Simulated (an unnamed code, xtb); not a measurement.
PBE-D3(BJ) against CCSD(T) for C(O)H2, multiplicity 1. Each level is taken at its own relaxed geometries (xtb for GFN-FF, GFN2-xTB; the unnamed code for the rest; where no basis is named, def2-TZVP; correlated levels with the program's default frozen cores; DFT functionals carry a dispersion term only where D3 is named).

The structure compared is the lowest at CCSD(T) among those that both levels reach and that pass the checks made (modes over 15 cm⁻¹, clear bonding, no singlet with degenerate open orbitals and, where defined, T1 under 0.022 for singlets or 0.03 for open shells and <S²> within 0.1 of the pure value). Its geometry at PBE-D3(BJ):

```xyz
4

C     -0.0046     0.0000     0.0000
H     -0.5994     0.0000     0.9477
H     -0.5994     0.0000    -0.9477
O      1.2034     0.0000     0.0000
```
Charge 0, spin multiplicity 1.

| quantity | GFN-FF | GFN2-xTB | HF | LDA/6-31G* | PBE-D3(BJ) | PBE0-D3(BJ) | MP2 | CCSD(T) |
|---|---|---|---|---|---|---|---|---|
| mean C–H bond (Å) | 1.079 | 1.103 | 1.094 | 1.126 | 1.119 | 1.109 | 1.103 | ? |
| mean O–C bond (Å) | 1.187 | 1.192 | 1.177 | 1.206 | 1.208 | 1.195 | 1.211 | ? |
| highest mode (cm⁻¹) | - | 2839 | 3155 | 2840 | 2835 | 2961 | 3040 | ? |
| harmonic zero-point energy (kcal/mol) | - | 16.03 | 18.01 | 16.23 | 16.09 | 16.75 | 16.86 | ? |

Q: Estimate the withheld CCSD(T) values from the levels shown.

A: 
- mean C–H bond (Å), CCSD(T): 1.106
- mean O–C bond (Å), CCSD(T): 1.209
- highest mode (cm⁻¹), CCSD(T): 2993
- harmonic zero-point energy (kcal/mol), CCSD(T): 16.70

PBE-D3(BJ) − CCSD(T): mean C–H bond (Å) +0.013; mean O–C bond (Å) -0.001; highest mode (cm⁻¹) -157; harmonic zero-point energy (kcal/mol) -0.61.

A dash: that level gave no like point that passes the checks, or, for GFN-FF, its modes and saddle points are not compared.

The ab initio and DFT runs are restricted. Only some starts were tried; other isomers or loose complexes may lie lower. Modes are matched by rank, not by symmetry. 

CCSD(T) is a level with limits of its own, so these are differences from it and not errors. Differences are taken before rounding.
GFN-FF builds its bonding topology from the geometry at which each relaxation starts.
Bonds are judged by distance (1.2 times the sum of covalent radii, 1.32 for bridging hydrogen, 1.5 where pieces are held stiffly; atoms across a flat four-ring of two O, N, S or halogen bridges, and doubly bridged s-block atoms, are not joined).
